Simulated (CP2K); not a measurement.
# C3H7Cl (1-chloropropane) at HF/STO-3G

Aim: the energy change on altering one bond length of C3H7Cl (1-chloropropane) at HF/STO-3G, from 2 runs. 

Program for the calculation: CP2K 2026.2.

## 1. The system as given

C3H7Cl has 11 atoms, charge 0, and is taken as a singlet. SMILES: `CCCCl`. The coordinates come from a PBE0-D4/def2-TZVP relaxation. This is one conformer, not always the lowest.

Bond lengths: C1–C2 1.517 Å, C2–C3 1.511 Å, C3–Cl4 1.790 Å, C1–H5 1.091 Å, C1–H6 1.092 Å, C1–H7 1.094 Å, C2–H8 1.094 Å, C2–H9 1.097 Å, C3–H10 1.089 Å, C3–H11 1.091 Å. Some angles: C1–C2–C3 114.0°, C2–C3–Cl4 112.2°, C1–C2–H8 110.4°, C1–C2–H9 109.9°, C3–C2–H8 109.0°, C3–C2–H9 106.7°, C2–C1–H5 111.0°, C2–C1–H6 111.0°, C2–C1–H7 111.1°, C2–C3–H10 111.6°.

## 2. A single-point energy at HF/STO-3G

run.inp reads:

```
&GLOBAL
   PROJECT_NAME run
   RUN_TYPE ENERGY
   PRINT_LEVEL MEDIUM
&END GLOBAL

&FORCE_EVAL
   METHOD Quickstep
   &DFT
      BASIS_SET_FILE_NAME ./sto_3g.basis
      POTENTIAL_FILE_NAME POTENTIAL
      &QS
         METHOD GAPW
         EPS_DEFAULT 1.0E-10
      &END QS
      # plane-wave cutoff in Ry
      &MGRID
         CUTOFF 280
         REL_CUTOFF 50
         NGRIDS 4
      &END MGRID
      &POISSON
         PERIODIC NONE
         POISSON_SOLVER MULTIPOLE
      &END POISSON
      # self-consistent field
      &SCF
         SCF_GUESS ATOMIC
         EPS_SCF 1.0E-07
         MAX_SCF 150
         ADDED_MOS 3
         &DIAGONALIZATION
            ALGORITHM STANDARD
         &END DIAGONALIZATION
         &MIXING
            METHOD DIRECT_P_MIXING
            ALPHA 0.4
         &END MIXING
      &END SCF
      &XC
         &XC_FUNCTIONAL NONE
         &END XC_FUNCTIONAL
         &HF
            FRACTION 1
            &SCREENING
               EPS_SCHWARZ 1.0E-10
            &END SCREENING
            &MEMORY
               MAX_MEMORY 1050
            &END MEMORY
         &END HF
      &END XC
      &PRINT
         &MOMENTS
            PERIODIC F
            REFERENCE COM
            MAX_MOMENT 1
         &END MOMENTS
         &MO ON
            ENERGIES T
            OCCUPATION_NUMBERS T
            NDIGITS 6
            &EACH
               QS_SCF 0
            &END EACH
            ADD_LAST NUMERIC
         &END MO
         &LOWDIN ON
         &END LOWDIN
         &HIRSHFELD OFF
         &END HIRSHFELD
         &MO_MOLDEN ON
            NDIGITS 8
         &END MO_MOLDEN
      &END PRINT
   &END DFT
   &SUBSYS
      # vacuum box
      &CELL
         ABC 10.3 10.4 10.5
         PERIODIC NONE
      &END CELL
      &COORD
         C     -0.811400     1.004000     0.042600
         C     -0.136300    -0.246800     0.573600
         C      0.973200    -0.768100    -0.310500
         Cl     0.367700    -1.319700    -1.901800
         H     -1.275800     0.816000    -0.927000
         H     -1.588000     1.349300     0.727700
         H     -0.090500     1.816700    -0.083200
         H     -0.872100    -1.041800     0.726600
         H      0.310900    -0.042500     1.554000
         H      1.471500    -1.627200     0.136700
         H      1.716000     0.003200    -0.518100
      &END COORD
      &TOPOLOGY
         &CENTER_COORDINATES
         &END CENTER_COORDINATES
      &END TOPOLOGY
      &KIND C
         BASIS_SET STO-3G
         POTENTIAL ALL
         LEBEDEV_GRID 194
         RADIAL_GRID 100
      &END KIND
      &KIND Cl
         BASIS_SET STO-3G
         POTENTIAL ALL
         LEBEDEV_GRID 194
         RADIAL_GRID 100
      &END KIND
      &KIND H
         BASIS_SET STO-3G
         POTENTIAL ALL
         LEBEDEV_GRID 194
         RADIAL_GRID 100
      &END KIND
   &END SUBSYS
&END FORCE_EVAL
```

Launch:

```
OMP_NUM_THREADS=1 cp2k.psmp run.inp > run.out
```

Standard output, cut to the lines that bear on the results:

```text
CP2K| version string:                                       CP2K version 2026.2
[...]
 GLOBAL| Method name                                                        CP2K
[...]
 GLOBAL| Run type                                                         ENERGY
[...]
 DFT| Spin restricted Kohn-Sham (RKS) calculation                            RKS
 DFT| Multiplicity                                                             1
[...]
 DFT| Charge                                                                   0
[...]
 QS| Method:                                                                GAPW
[...]
 QS| Density cutoff [a.u.]:                                                140.0
[...]
 QS| Relative density cutoff [a.u.]:                                        25.0
[...]
                             - Atoms:                                         11
[...]
                             - Spherical basis functions:                     31
[...]
 Number of electrons:                                                         42
[...]
     1 P_Mix/Diag. 0.40E+00    0.7     1.15150707      -570.1277977225 -5.70E+02
[...]
    15 DIIS/Diag.  0.65E-07    0.2     0.00000005      -570.8863496919  2.27E-13
  *** SCF run converged in    15 steps ***
[...]
  Overlap energy of the core charge distribution:               0.00000594732939
  Self energy of the core charge distribution:               -296.05398396594865
  Core Hamiltonian energy:                                   -276.83250010876355
  Hartree energy:                                              90.69310074413274
  Exchange-correlation energy:                                  0.00000000000000
  Hartree-Fock Exchange energy:                               -45.68485680771135
[...]
                     Mulliken Population Analysis
 #  Atom  Element  Kind  Atomic population                           Net charge
       1     C        1          6.175066                             -0.175066
       2     C        1          6.091447                             -0.091447
       3     C        1          6.058996                             -0.058996
       4     Cl       2         17.190215                             -0.190215
       5     H        3          0.928231                              0.071769
       6     H        3          0.936376                              0.063624
       7     H        3          0.941284                              0.058716
       8     H        3          0.929655                              0.070345
       9     H        3          0.934444                              0.065556
      10     H        3          0.906334                              0.093666
      11     H        3          0.907951                              0.092049
 # Total charge                             42.000000                  0.000000
[...]
  Dipole moment [Debye]
    X=  0.5880814E+00 Y=  0.8540356E+00 Z=  0.2238573E+01  Total=      2.4670678
 ENERGY| Total FORCE_EVAL ( QS ) energy [hartree]           -570.886349691862733
[...]
```

Wall time 4.8 s (1 thread of Arm Neoverse V2, shared host); peak memory 0.56 GiB.

## 3. The distorted shape, same level

qs.inp reads:

```
&FORCE_EVAL
  METHOD QUICKSTEP
  &DFT
    BASIS_SET_FILE_NAME ./sto_3g.basis
    POTENTIAL_FILE_NAME POTENTIAL
    CHARGE 0
    MULTIPLICITY 1
    &QS
      METHOD GAPW
      EPS_DEFAULT 1.0E-10
    &END QS
    &MGRID
      CUTOFF 280
      REL_CUTOFF 50
      NGRIDS 4
    &END MGRID
    &POISSON
      PERIODIC NONE
      POISSON_SOLVER MULTIPOLE
    &END POISSON
    &SCF
      SCF_GUESS ATOMIC
      EPS_SCF 1.0E-07
      MAX_SCF 80
      ADDED_MOS 10
      &DIAGONALIZATION
        ALGORITHM STANDARD
      &END DIAGONALIZATION
      &MIXING
        METHOD DIRECT_P_MIXING
        ALPHA 0.4
      &END MIXING
    &END SCF
    &XC
      &XC_FUNCTIONAL NONE
      &END XC_FUNCTIONAL
      &HF
        FRACTION 1
        &SCREENING
          EPS_SCHWARZ 1.0E-10
          SCREEN_ON_INITIAL_P F
        &END SCREENING
        &INTERACTION_POTENTIAL
          POTENTIAL_TYPE COULOMB
        &END INTERACTION_POTENTIAL
        &MEMORY
          MAX_MEMORY 1050
        &END MEMORY
      &END HF
    &END XC
    &PRINT
      &MOMENTS
        PERIODIC F
        REFERENCE COM
        MAX_MOMENT 1
      &END MOMENTS
      &MO ON
        ENERGIES T
        OCCUPATION_NUMBERS T
        NDIGITS 6
        &EACH
          QS_SCF 0
        &END EACH
        ADD_LAST NUMERIC
      &END MO
      &LOWDIN ON
      &END LOWDIN
      &HIRSHFELD OFF
      &END HIRSHFELD
    &END PRINT
  &END DFT
  &SUBSYS
    &CELL
      ABC [angstrom] 10.3 10.9 10.5
      PERIODIC NONE
    &END CELL
    &COORD
      C     -1.060554     1.433557    -0.181004
      C     -0.385454     0.182757     0.349996
      C      0.724046    -0.338543    -0.534104
      Cl     0.118546    -0.890143    -2.125404
      H     -1.524954     1.245557    -1.150604
      H     -1.837154     1.778857     0.504096
      H     -0.339654     2.246257    -0.306804
      H     -1.121254    -0.612243     0.502996
      H      0.061746     0.387057     1.330396
      H      1.471500    -1.627200     0.136700
      H      1.466846     0.432757    -0.741704
    &END COORD
    &TOPOLOGY
      &CENTER_COORDINATES
      &END CENTER_COORDINATES
    &END TOPOLOGY
    &KIND C
      BASIS_SET STO-3G
      POTENTIAL ALL
      LEBEDEV_GRID 194
      RADIAL_GRID 100
    &END KIND
    &KIND Cl
      BASIS_SET STO-3G
      POTENTIAL ALL
      LEBEDEV_GRID 194
      RADIAL_GRID 100
    &END KIND
    &KIND H
      BASIS_SET STO-3G
      POTENTIAL ALL
      LEBEDEV_GRID 194
      RADIAL_GRID 100
    &END KIND
  &END SUBSYS
&END FORCE_EVAL

&GLOBAL
  PROJECT_NAME qs
  RUN_TYPE ENERGY
  PRINT_LEVEL MEDIUM
&END GLOBAL
```

Launch:

```
OMP_NUM_THREADS=1 cp2k.psmp -i qs.inp > qs.out 2>&1
```

Standard output, cut to the lines that bear on the results:

```text
CP2K| version string:                                       CP2K version 2026.2
[...]
 GLOBAL| Method name                                                        CP2K
[...]
 GLOBAL| Run type                                                         ENERGY
[...]
 DFT| Spin restricted Kohn-Sham (RKS) calculation                            RKS
 DFT| Multiplicity                                                             1
[...]
 DFT| Charge                                                                   0
[...]
 QS| Method:                                                                GAPW
[...]
 QS| Density cutoff [a.u.]:                                                140.0
[...]
 QS| Relative density cutoff [a.u.]:                                        25.0
[...]
                             - Atoms:                                         11
[...]
                             - Spherical basis functions:                     31
[...]
 Number of electrons:                                                         42
[...]
     1 P_Mix/Diag. 0.40E+00    0.7     1.15455836      -569.8537373690 -5.70E+02
[...]
    15 DIIS/Diag.  0.11E-06    0.2     0.00000006      -570.7668184534 -3.41E-13
  *** SCF run converged in    15 steps ***
[...]
  Overlap energy of the core charge distribution:               0.00000505122512
  Self energy of the core charge distribution:               -296.05398396594865
  Core Hamiltonian energy:                                   -276.96111818949532
  Hartree energy:                                              90.83130459168839
  Exchange-correlation energy:                                  0.00000000000000
  Hartree-Fock Exchange energy:                               -45.56194411161516
[...]
  Dipole moment [Debye]
    X=  0.4542844E+00 Y=  0.9919896E+00 Z=  0.2165476E+01  Total=      2.4248105
 ENERGY| Total FORCE_EVAL ( QS ) energy [hartree]           -570.766818453373162
[...]
```

It took 5.1 s on 1 thread of Arm Neoverse V2, shared host; peak memory 0.6 GiB.

## 4. Outcome

At HF/STO-3G:

```
                                                          quantity          value
                                         first shape: total energy  -570.88635 Eh
                                        first shape: dipole moment         2.47 D
                                          first shape: HOMO energy      -10.12 eV
                                          first shape: LUMO energy       10.19 eV
                                        first shape: HOMO–LUMO gap       20.31 eV
                                     distorted shape: total energy  -570.76682 Eh
                                    distorted shape: dipole moment         2.42 D
                                      distorted shape: HOMO energy       -9.27 eV
                                      distorted shape: LUMO energy        7.85 eV
                                    distorted shape: HOMO–LUMO gap       17.12 eV
energy change with the C3–H10 bond stretched from 1.089 to 1.634 Å       3.253 eV
```

In words: With the C3–H10 bond stretched from 1.089 to 1.634 Å the energy rises by 3.25 eV (75 kcal/mol). The first shape isn't relaxed at this level, so the change isn't measured from a minimum. The minimal basis adds a large error of its own.
